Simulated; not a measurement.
# doublet SiNH3F: levels of theory compared

Wanted: a comparison of 5 runs (U-wB97M-V/STO-3G, UPBE/STO-3G, UPBE0/STO-3G, UCCSDT/STO-3G, FCI/STO-3G) of doublet SiNH3F. 

The results are computed with an electronic-structure code.

2 further runs of the same task are left out: 2 that didn't finish.

### Step 1. The structure to begin with

The species is SiNH3F (6 atoms), meant as a doublet with charge 0. As SMILES of the parent species, `N[SiH-]F`. Geometry: relaxed at GFN2-xTB. This is one conformer, not always the lowest. That shape belongs to the parent species and isn't relaxed for this state.

Bond lengths: N1–Si2 1.786 Å, Si2–F3 1.719 Å, N1–H4 1.014 Å, N1–H5 1.021 Å, Si2–H6 1.560 Å. Angles: N1–Si2–F3 97.4°, N1–Si2–H6 102.8°, F3–Si2–H6 93.1°, Si2–N1–H4 111.3°, Si2–N1–H5 115.3°, H4–N1–H5 107.1°.

### Step 2. The energy at U-wB97M-V/STO-3G (run 1)

input.yaml

```yaml
crystal:
  periodic: [false, false, false]
  atoms:
    - {symbol: N, position_ang: [-0.706270, 0.064100, -0.656360]}
    - {symbol: Si, position_ang: [-0.018400, -0.572650, 0.864030]}
    - {symbol: F, position_ang: [1.343770, -1.362790, 0.175370]}
    - {symbol: H, position_ang: [-1.421390, 0.759670, -0.473570]}
    - {symbol: H, position_ang: [-0.032070, 0.487510, -1.296370]}
    - {symbol: H, position_ang: [0.834370, 0.624160, 1.386900]}
basis:
  gaussian: {orbitals: STO-3G}
magnetization: {spin_polarized: true, initial_magnetization: 1}
hamiltonian: {xc: {name: wB97M-V}}
accuracy: high
```

Launch:

```console
$ dft run input.yaml --threads 1 --pin off --max-ram 2610MiB --events-out events.jsonl --progress --plain --runs-dir runs
```

The log of the run:

```text
Warning: RAYON_NUM_THREADS=1 ignored (pool sized by the plan → 1); use --threads N
Functional definition: wB97M-V
  name "wB97M-V"
  parameter omega = 0.3/bohr
  parameter cx = 0.15
  parameter cx01 = 1.007
  parameter cx10 = 0.259
  parameter css00 = 0.443
  parameter css04 = -1.437
  parameter css10 = -4.535
  parameter css20 = -3.390
  parameter css43 = 4.278
  parameter cos00 = 1.000
  parameter cos10 = 1.358
  parameter cos20 = 2.924
  parameter cos21 = -8.812
  parameter cos60 = -1.390
  parameter cos61 = 9.142
  parameter b = 6.0
  parameter c = 0.01
  gx(w, u) = 1 - cx + cx01*u + cx10*w
  gss(w, u) = css00 + css04*u^4 + css10*w + css20*w^2 + css43*w^4*u^3
  gos(w, u) = cos00 + cos10*w + (cos20 + cos21*u)*w^2 + (cos60 + cos61*u)*w^6
  exchange = spin_sum(e_x_unif_sr(omega)*gx(b97_w, b97_u_x)) + cx*exact_x_sr(omega) + exact_x_lr(omega)
  correlation = spin_sum(e_c_pw_mod_same_spin*gss(b97_w, b97_u_same))
      + integral(e_c_pw_mod_opposite_spin*gos(b97_w_opposite, b97_u_opposite)) + vv10(b, c)
409 factors; integrals over basis functions are off by at most 1.1e-8 eV
161 factors; integrals over basis functions are off by at most 1.1e-9 eV
mean field evaluation 1: about -11978.6815 eV, gradient 1.8e1 eV
mean field evaluation 2: about -11979.6931 eV, gradient 1.7e1 eV
mean field evaluation 4: about -11981.4724 eV, gradient 6.4e-1 eV
mean field evaluation 8: about -11981.4503 eV, gradient 3.1e-2 eV
mean field evaluation 16: about -11981.4504 eV, gradient 1.7e-4 eV
mean field -11981.45038737 eV, -440.3101804171 hartree, gradient 9.5e-8 eV, S^2 0.753239; 0 other end points of the search recorded, 0 dependent functions left out
reference -11981.45038970 eV, -440.3101805027 hartree; 17, 16 occupied and 5, 6 virtual orbitals, 409 factors
Total energy: -11981.45038970 eV, -440.3101805027 hartree
```

Wall time 35 s (1 thread of Arm Neoverse V1, shared host); peak memory 0.56 GiB.

### Step 3. A single-point energy at UPBE/STO-3G (run 2)

run.yaml

```yaml
crystal:
  periodic: [false, false, false]
  atoms:
    - {symbol: N, position_ang: [-0.706270, 0.064100, -0.656360]}
    - {symbol: Si, position_ang: [-0.018400, -0.572650, 0.864030]}
    - {symbol: F, position_ang: [1.343770, -1.362790, 0.175370]}
    - {symbol: H, position_ang: [-1.421390, 0.759670, -0.473570]}
    - {symbol: H, position_ang: [-0.032070, 0.487510, -1.296370]}
    - {symbol: H, position_ang: [0.834370, 0.624160, 1.386900]}
basis:
  gaussian:
    orbitals: STO-3G
magnetization:
  spin_polarized: true
  initial_magnetization: 1
hamiltonian:
  xc: pbe
accuracy: high
```

Launch:

```console
$ dft run run.yaml --threads 1 --pin off --max-ram 2610MiB --events-out events.jsonl --progress --plain --runs-dir runs
```

The log of the run:

```text
Warning: RAYON_NUM_THREADS=1 ignored (pool sized by the plan → 1); use --threads N
Functional definition: PBE
  name "PBE"
  parameter kappa = 0.804
  parameter beta = 0.06672455060314922
  exchange = pbe_x(kappa = kappa, mu = beta*pi^2/3)
  correlation = pbe_c(beta = beta)
409 factors; integrals over basis functions are off by at most 1.1e-8 eV
mean field evaluation 1: about -11969.7108 eV, gradient 1.9e1 eV
mean field evaluation 2: about -11955.9874 eV, gradient 4.6e1 eV
mean field evaluation 4: about -11972.0669 eV, gradient 3.7e0 eV
mean field evaluation 8: about -11972.1535 eV, gradient 2.1e-1 eV
mean field evaluation 16: about -11972.1539 eV, gradient 7.5e-6 eV
mean field -11972.15393236 eV, -439.9685419966 hartree, gradient 4.8e-8 eV, S^2 0.751232; 1 other end points of the search recorded, 0 dependent functions left out
reference -11972.15393421 eV, -439.9685420649 hartree; 17, 16 occupied and 5, 6 virtual orbitals, 409 factors
Total energy: -11972.15393421 eV, -439.9685420649 hartree
```

Run time: 2.6 s. Hardware: 1 thread of Arm Neoverse V1, shared host; peak memory 0.14 GiB.

Runs 3 to 4 aren't shown in full; the table further down has their settings and results.

### Step 4. The energy at FCI/STO-3G (run 5)

Edit run.yaml of step 3 so:

```diff
@@ -3,3 +3,3 @@
   atoms:
-    - {symbol: N, position_ang: [-0.706270, 0.064100, -0.656360]}
+    - {symbol: "N", position_ang: [-0.706270, 0.064100, -0.656360]}
     - {symbol: Si, position_ang: [-0.018400, -0.572650, 0.864030]}
@@ -12,2 +12,3 @@
     orbitals: STO-3G
+total_charge: 0
 magnetization:
@@ -15,4 +16,5 @@
   initial_magnetization: 1
-hamiltonian:
-  xc: pbe
+correlation:
+  method: fci
+  frozen_orbitals: {F: 1, H: 0, "N": 1, Si: 5}
 accuracy: high
```

Launch:

```console
$ dft run run.yaml --threads 1 --pin off --max-ram 2610MiB --events-out events.jsonl --progress --plain --runs-dir runs
```

The log of the run:

```text
Warning: RAYON_NUM_THREADS=1 ignored (pool sized by the plan → 1); use --threads N
Functional definition: HF
  name "HF"
  exchange = exact_x
  correlation = 0
409 factors; integrals over basis functions are off by at most 1.1e-8 eV
mean field evaluation 1: about -11945.0235 eV, gradient 1.6e1 eV
mean field evaluation 2: about -11945.0996 eV, gradient 1.6e1 eV
mean field evaluation 4: about -11947.6716 eV, gradient 1.5e0 eV
mean field evaluation 8: about -11947.7255 eV, gradient 2.2e-2 eV
mean field -11947.72551495 eV, -439.0708142152 hartree, gradient 2.7e-8 eV, S^2 0.756899; 0 other end points of the search recorded, 0 dependent functions left out
mean field evaluation 16: about -11947.6897 eV, gradient 3.6e-1 eV
7 core orbitals not correlated: weight in the atoms' cores, before any rotation towards them, 1.000 or more for the frozen orbitals, at most 0.000 for the correlated occupied ones
reference -11947.68968894 eV, -439.0694976337 hartree; 10, 9 occupied and 5, 6 virtual orbitals, 409 factors
state -11951.24861158 eV, -439.2002856282 hartree
Total energy: -11951.24861158 eV, -439.2002856282 hartree
```

It took 3.7 min on 1 thread of Arm Neoverse V1, shared host; peak memory 1.5 GiB.

### Step 5. All runs side by side

| run | level | frozen core orbitals | energy (Eh) | ⟨S²⟩ | wall time |
| --- | --- | --- | --- | --- | --- |
| 1 | U-wB97M-V/STO-3G | – | -440.310181 | 0.753 | 35 s |
| 2 | UPBE/STO-3G | – | -439.968542 | 0.751 | 2.6 s |
| 3 | UPBE0/STO-3G | – | -440.035492 | 0.753 | 2.5 s |
| 4 | UCCSDT/STO-3G | 7 | -439.200231 | 0.757 | 1.8 s |
| 5 | FCI/STO-3G | 7 | -439.200286 | – | 3.7 min |

### Step 6. Results

```
                                          quantity          value
                               run 5: total energy  -439.20029 Eh
run 5: correlation energy (7 core orbitals frozen)     -130.8 mEh
```

In words: Against full CI in this basis: UCCSDT +0.1 mEh. Totals of different functionals can't be ranked against each other. In runs 1, 2, 3, 4, 5 the basis is minimal, so the values are rough. All runs together took 4.4 min, the longest 3.7 min.
